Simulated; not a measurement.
Basis-set extrapolation for C4H5F, SMILES `C=C1CC1F` (PBE0-D4/def2-TZVP geometry, frozen core). Multiplicity 1, RHF reference.

```
                      def2-TZVPP   def2-QZVPP
                 HF  -253.836695  -253.847712
    MP2 correlation    -0.891820    -0.957113
CCSD(T) correlation    -0.960031      not run
```

Energies in hartree. Use E(X) = E(∞) + A·exp(−7.88·√X) for Hartree–Fock and E(X) = E(∞) + B·X^(−2.97) for correlation, with X = 3 and 4, and add CCSD(T) minus MP2 of the smaller set to the MP2 limit.

Question: What is the CCSD(T) energy at the basis-set limit?

Answer: HF limit: -253.847712 + (-0.011017) × 0.13774 = -253.84923. MP2 limit: -0.957113 + (-0.065293) × 0.74074 = -1.00548. Higher-order term: -0.960031 − (-0.891820) = -0.06821. Total: -254.92292 hartree, 79.2 kcal/mol below CCSD(T)/def2-TZVPP.

Wall-clock times of runs on this molecule (10 atoms): PBE0-D4/def2-TZVPP single point, 3.8 s; PBE0-D4/def2-TZVP vibrational analysis, 4.7 min. They ran on 2 threads of Intel Xeon Platinum 8259CL. The hosts were shared, and the program was a development build.
